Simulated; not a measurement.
`C=C(F)OC` + `C=CF` → `C=C(F)C(=C)F` + CH₃OH at 600 K and 1 bar (formal exchange of groups at a C–O bond).

Program: an electronic-structure code. Geometries: PBE0-D4/def2-TZVP. ΔE: electronic, gas phase. CCSD(T)/CBS adds triple-zeta CCSD(T) − MP2 to the extrapolated MP2 energy (def2 sets, frozen cores). This one scheme is used for every species. Each species was taken in one conformer, which may not be the lowest.

| species | CCSD(T)/CBS energy (Eh) | H − E (kJ/mol) | S (J/(mol·K)) |
| --- | --- | --- | --- |
| `C=C(F)OC` | -292.08549 | 254.3 | 390.1 |
| `C=CF` | -177.66469 | 146.9 | 296.5 |
| `C=C(F)C(=C)F` | -354.14501 | 239.0 | 397.0 |
| CH₃OH | -115.61712 | 163.6 | 277.3 |

H − E and S are ideal-gas, rigid-rotor, harmonic terms from PBE0-D4/def2-TZVP, for one conformer and one mirror image of each species. 1 Eh = 2625.50 kJ/mol, R = 8.31446 J/(mol·K).

Question: By hand: ΔE, ΔH, ΔS and ΔG.

Answer: ΔE = (-354.14501) + (-115.61712) − (-292.08549) − (-177.66469) = -0.01195 Eh = -31.4 kJ/mol. Δ(H − E) = 239.0 + 163.6 − 254.3 − 146.9 = 1.4, so ΔH = -30.0 kJ/mol. ΔS = 397.0 + 277.3 − 390.1 − 296.5 = -12.3 J/(mol·K). ΔG = -30.0 − 600 × (-12.3)/1000 = -22.6 kJ/mol.

Question: By hand: the equilibrium constant, and the temperature at which ΔG would vanish if ΔH and ΔS stayed fixed.

Answer: log₁₀ K = −ΔG/(RT ln 10) = 2.0. ΔG = 0 at ΔH/ΔS = 2439 K, though so small a ΔS makes that figure unsure.

The number of gas molecules stays the same, so ΔS is small and ΔH decides. A doubt of 5 kJ/mol in ΔE shifts log₁₀ K by 0.4 here. Other conformers and mirror images would add mixing entropy, several J/(mol·K) or more a flexible species. These are equilibria of isolated gas molecules and say nothing of rates. Largest T1 diagnostic: 0.012 (customary marks: 0.02 for closed shells, 0.045 for open ones).

Wall times of runs on species here (6 to 10 atoms): PBE0-D4/def2-TZVP relaxation (4 runs), 6 to 55 s each; PBE0-D4/def2-TZVP vibrational analysis (4 runs), 29 to 99 s each. They ran on 2 to 4 threads of Intel Xeon Platinum 8259CL or Intel Xeon Platinum 8488C (where recorded). Some hosts were shared with other jobs. The program was a development build.
